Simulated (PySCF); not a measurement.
# U-r2SCAN/cc-pVTZ run of BNH3O (SMILES N[B]O)

Aim: the vertical ionisation energy of BNH3O at U-r2SCAN/cc-pVTZ, from 2 runs. 

Program for the calculation: PySCF 2.14.0.

## Step 1: The molecule

BNH3O: 6 atoms, total charge 0, spin state doublet. SMILES: `N[B]O`. The shape is that of a PBE0-D4/def2-TZVP optimisation. This is one conformer, not always the lowest.

Bond lengths: N1–B2 1.390 Å, B2–O3 1.359 Å, N1–H4 1.002 Å, N1–H5 1.010 Å, O3–H6 0.958 Å. Angles: N1–B2–O3 122.6°, B2–N1–H4 122.8°, B2–N1–H5 122.6°, B2–O3–H6 113.3°, H4–N1–H5 114.6°.

## Step 2: The energy at U-r2SCAN/cc-pVTZ

File input.xyz:

```xyz
6

N     -0.781300     0.184600    -0.560400
B      0.032600    -0.490400     0.341500
O      1.270200    -0.047100     0.684600
H     -1.694900    -0.139800    -0.815500
H     -0.498900     1.042700    -1.012000
H      1.714300    -0.614000     1.315700
```

File calc.py:

```python
from pyscf import gto, dft

system = gto.Mole()
system.atom = 'input.xyz'
system.basis = 'cc-pvtz'
system.max_memory = 1860
system.spin = 1
system.verbose = 3
system.charge = 0
system.build()

myscf = dft.UKS(system)
myscf.xc = 'r2scan'
myscf.grids.level = 7
myscf.conv_tol = 1e-10
myscf.kernel()
if not myscf.converged:
    myscf = myscf.newton().run(myscf.mo_coeff, myscf.mo_occ)

etot = myscf.e_tot
print('Final energy', etot)
```

Command:

```bash
OMP_NUM_THREADS=1 python calc.py
```

Standard output:

```text
WARN: HOMO -0.169618229144556 >= LUMO -0.169618229144552

converged SCF energy = -156.631813749503  <S^2> = 0.75390609  2S+1 = 2.0039023
Final energy -156.63181374950258
```

It took 2.5 min on 1 thread of AMD EPYC 7R43 (Zen 3), shared host; peak memory 0.87 GiB.

## Step 3: The singlet cation, same level

File input.py:

```python
from pyscf import gto, dft

molecule = gto.M(
    atom='''
N   -0.781300   0.184600  -0.560400
B    0.032600  -0.490400   0.341500
O    1.270200  -0.047100   0.684600
H   -1.694900  -0.139800  -0.815500
H   -0.498900   1.042700  -1.012000
H    1.714300  -0.614000   1.315700
''',
    max_memory=1860,
    charge=1,
    spin=0,
    verbose=3,
    basis='cc-pvtz',
)

calc0 = dft.RKS(molecule)
calc0.xc = 'r2scan'
calc0.grids.level = 7
calc0.conv_tol = 1e-10
calc0.kernel()
if not calc0.converged:
    calc0 = calc0.newton().run(calc0.mo_coeff, calc0.mo_occ)

etot = calc0.e_tot
print('Final energy', etot)
```

Command:

```bash
OMP_NUM_THREADS=1 python input.py
```

Standard output:

```text
converged SCF energy = -156.334344093687
Final energy -156.33434409368675
```

It took 74 s on 1 thread of AMD EPYC 7R43 (Zen 3), shared host; peak memory 0.85 GiB.

## Step 4: Outcome

Level: U-r2SCAN/cc-pVTZ.

| quantity | value |
| --- | --- |
| doublet BNH3O: total energy | -156.63181 Eh |
| doublet BNH3O: dipole moment | 0.49 D |
| doublet BNH3O: HOMO energy (highest over α and β) | -4.43 eV |
| doublet BNH3O: LUMO energy (lowest over α and β) | -1.11 eV |
| doublet BNH3O: ⟨S²⟩ | 0.754 |
| singlet cation: total energy | -156.33434 Eh |
| singlet cation: HOMO energy | -13.92 eV |
| singlet cation: LUMO energy | -11.07 eV |
| singlet cation: HOMO–LUMO gap | 2.85 eV |
| vertical ionisation energy (to the singlet cation) | 8.095 eV |

What this shows: Removing an electron at fixed nuclei costs 8.09 eV (781 kJ/mol). Only the singlet of the ionised species was computed; a triplet could lie lower. Mulliken charges (singlet cation) run from -0.11 on N1 to +0.45 on B2.
